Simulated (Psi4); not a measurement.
# CH3AlO (Al(CO)H3): BLYP/def2-TZVP

Aim: the energy change on altering one bond length of CH3AlO (Al(CO)H3) at BLYP/def2-TZVP, from 2 runs. 

Program for the calculation: Psi4 1.11.

1 further run of the same task is left out (set aside as unsound or not needed).

### 1 The system as given

CH3AlO: 6 atoms, total charge 0, spin state singlet. SMILES: `[H][Al]([H])([H])<-[C-]#[O+]`. Geometry: a GFN2-xTB relaxation, a rough one for these elements and not checked as a minimum.

Bond lengths: Al1–C2 2.094 Å, C2–O3 1.126 Å, Al1–H4 1.577 Å, Al1–H5 1.545 Å, Al1–H6 1.577 Å. Angles: Al1–C2–O3 141.2°, C2–Al1–H4 78.4°, C2–Al1–H5 133.6°, C2–Al1–H6 78.3°, H4–Al1–H5 118.1°, H4–Al1–H6 119.8°, H5–Al1–H6 118.1°.

### 2 The energy at BLYP/def2-TZVP

File ch3alo.dat:

```
memory 1.6 GB

molecule mol {
  Al
  C 1 2.093612
  O 2 1.1255 1 141.15539
  H 1 1.576752 2 78.41573 3 -62.07753
  H 1 1.544892 4 118.13175 2 133.5215
  H 1 1.576944 5 118.13178 4 -157.66105
  symmetry c1
}

set globals {
  puream               true
  e_convergence        1e-09
  d_convergence        1e-08
  scf_type             pk
  dft_radial_points    99
  dft_spherical_points 590
}

energy_value, wavefunction = energy('blyp/def2-TZVP', return_wfn=True)
oeprop(wavefunction, 'MULLIKEN_CHARGES', 'MAYER_INDICES', 'LOWDIN_CHARGES')
```

On the command line:

```console
$ psi4 -i ch3alo.dat -o ch3alo.out -n 1
```

ch3alo.out:

```text
[...]
  Running in c1 symmetry.
[...]
  Nuclear repulsion =   81.517244557786611
[...]
  Multiplicity = 1
[...]
  Nalpha       = 15
  Nbeta        = 15
[...]
    Number of basis functions: 117
[...]
   @RKS iter   1:  -357.40997831750008   -4.29822e-01   4.66684e-03 DIIS/ADIIS
[...]
   @RKS iter  11:  -357.55114492505209   -5.91172e-12   4.22709e-09 DIIS
[...]
    Orbital Energies [Eh]
    ---------------------
    Doubly Occupied:
       1A    -55.403654     2A    -18.897879     3A    -10.051660
       4A     -3.913739     5A     -2.527419     6A     -2.520068
       7A     -2.519774     8A     -1.091487     9A     -0.540817
      10A     -0.466060    11A     -0.452150    12A     -0.431728
      13A     -0.327086    14A     -0.268619    15A     -0.255090
[...]
  @RKS Final Energy:  -357.55114492505209
   => Energetics <=
    Nuclear Repulsion Energy =             81.5172445577866114
    One-Electron Energy =                -654.6666111368763268
    Two-Electron Energy =                 249.2772149717810635
    DFT Exchange-Correlation Energy =     -33.6789933177434762
    Empirical Dispersion Energy =           0.0000000000000000
    VV10 Nonlocal Energy =                  0.0000000000000000
    Total Energy =                       -357.5511449250520855
[...]
 Multipole Moments:
 ------------------------------------------------------------------------------------
     Multipole            Electronic (a.u.)      Nuclear  (a.u.)        Total (a.u.)
 ------------------------------------------------------------------------------------
 L = 1.  Multiply by 2.5417464519 to convert [e a0] to [Debye]
 Dipole X            :          0.0001449           -0.0002473           -0.0001025
 Dipole Y            :          0.1033093            0.0663749            0.1696842
 Dipole Z            :          3.2093928           -2.7413398            0.4680530
 Magnitude           :                                                    0.4978618
[...]
  Mulliken Charges: (a.u.)
   Center  Symbol    Alpha    Beta     Spin     Total
       1    AL     6.38466  6.38466  0.00000  0.23068
       2     C     2.95769  2.95769  0.00000  0.08462
       3     O     3.97105  3.97105  0.00000  0.05791
       4     H     0.56395  0.56395  0.00000 -0.12789
       5     H     0.55872  0.55872  0.00000 -0.11745
       6     H     0.56394  0.56394  0.00000 -0.12787
   Total alpha = 15.00000, Total beta = 15.00000, Total charge = -0.00000
  Lowdin Charges: (a.u.)
   Center  Symbol    Alpha    Beta     Spin     Total
[...]
```

Run time: 12 s. Hardware: 1 thread of Intel Xeon 6975P-C (Granite Rapids), shared host; peak memory 0.71 GiB.

### 3 The distorted shape

File input.dat:

```
memory 1600 MB

molecule m {
  0 1
  Al
  C 1 2.093612
  O 2 1.1255 1 141.15539
  H 1 1.576752 2 78.41573 3 -62.07753
  H 1 2.3173 4 118.13174 2 133.5215
  H 1 1.576944 4 119.80236 2 -69.2011
  units angstrom
  symmetry c1
  no_reorient
  no_com
}

set basis def2-TZVP
set puream true
set e_convergence 1e-09
set d_convergence 1e-08
set scf_type pk
set dft_radial_points 99
set dft_spherical_points 590

e_tot, wfn = energy("blyp", return_wfn=True)
oeprop(wfn, "MULLIKEN_CHARGES", "QUADRUPOLE", "WIBERG_LOWDIN_INDICES", title="BLYP")
print_variables()
```

On the command line:

```console
$ psi4 -n 1 input.dat output.dat
```

output.dat:

```text
[...]
  Running in c1 symmetry.
[...]
  Nuclear repulsion =   79.653794064725446
[...]
  Multiplicity = 1
[...]
  Nalpha       = 15
  Nbeta        = 15
[...]
    Number of basis functions: 117
[...]
   @RKS iter   1:  -357.37173329286753   -4.65058e-01   4.57328e-03 DIIS/ADIIS
[...]
   @RKS iter  12:  -357.49823270807633   -2.84217e-12   2.81495e-09 DIIS
[...]
    Orbital Energies [Eh]
    ---------------------
    Doubly Occupied:
       1A    -55.445923     2A    -18.908454     3A    -10.061511
       4A     -3.949946     5A     -2.563070     6A     -2.558013
       7A     -2.555583     8A     -1.101521     9A     -0.550898
      10A     -0.476756    11A     -0.462087    12A     -0.441399
      13A     -0.318521    14A     -0.284017    15A     -0.222349
[...]
  @RKS Final Energy:  -357.49823270807633
   => Energetics <=
    Nuclear Repulsion Energy =             79.6537940647254459
    One-Electron Energy =                -650.4427598470327894
    Two-Electron Energy =                 246.8628979339774219
    DFT Exchange-Correlation Energy =     -33.5721648597464934
    Empirical Dispersion Energy =           0.0000000000000000
    VV10 Nonlocal Energy =                  0.0000000000000000
    Total Energy =                       -357.4982327080763298
[...]
 Multipole Moments:
 ------------------------------------------------------------------------------------
     Multipole            Electronic (a.u.)      Nuclear  (a.u.)        Total (a.u.)
 ------------------------------------------------------------------------------------
 L = 1.  Multiply by 2.5417464519 to convert [e a0] to [Debye]
 Dipole X            :          0.0013778           -0.0008982            0.0004796
 Dipole Y            :         -0.8350826            0.5724069           -0.2626757
 Dipole Z            :          4.1113550           -3.2231857            0.8881692
 Magnitude           :                                                    0.9261983
 L = 2.  Multiply by 1.3450342976 to convert [e a0^2] to [Debye ang]
 Quadrupole XX       :        -34.3909127           13.2923640          -21.0985487
 Quadrupole XY       :          0.0100313           -0.0081244            0.0019069
[...]
  Mulliken Charges: (a.u.)
   Center  Symbol    Alpha    Beta     Spin     Total
       1    AL     6.39444  6.39444  0.00000  0.21111
       2     C     2.95107  2.95107  0.00000  0.09786
       3     O     3.96805  3.96805  0.00000  0.06389
       4     H     0.55011  0.55011  0.00000 -0.10021
       5     H     0.58622  0.58622  0.00000 -0.17243
       6     H     0.55011  0.55011  0.00000 -0.10021
   Total alpha = 15.00000, Total beta = 15.00000, Total charge = -0.00000
  Wiberg Bond Indices using Orthogonal Lowdin Orbitals:
[...]
```

Wall time 12 s (1 thread of Intel Xeon 6975P-C (Granite Rapids), shared host); peak memory 0.71 GiB.

### 4 Outcome

At BLYP/def2-TZVP:

| quantity | value |
| --- | --- |
| first shape: total energy | -357.55114 Eh |
| first shape: dipole moment | 1.27 D |
| first shape: HOMO energy | -6.94 eV |
| first shape: LUMO energy | -2.95 eV |
| first shape: HOMO–LUMO gap | 3.99 eV |
| distorted shape: total energy | -357.49823 Eh |
| distorted shape: dipole moment | 2.35 D |
| distorted shape: HOMO energy | -6.05 eV |
| distorted shape: LUMO energy | -3.28 eV |
| distorted shape: HOMO–LUMO gap | 2.77 eV |
| energy change with the Al1–H5 bond stretched from 1.545 to 2.317 Å | 1.440 eV |

In words: With the Al1–H5 bond stretched from 1.545 to 2.317 Å the energy rises by 1.44 eV (139 kJ/mol). The first shape isn't relaxed at this level, so the change isn't measured from a minimum. Mulliken charges (first shape) run from -0.13 on H4 to +0.23 on Al1; they depend strongly on the basis. Mulliken charges (distorted shape) run from -0.17 on H5 to +0.21 on Al1.
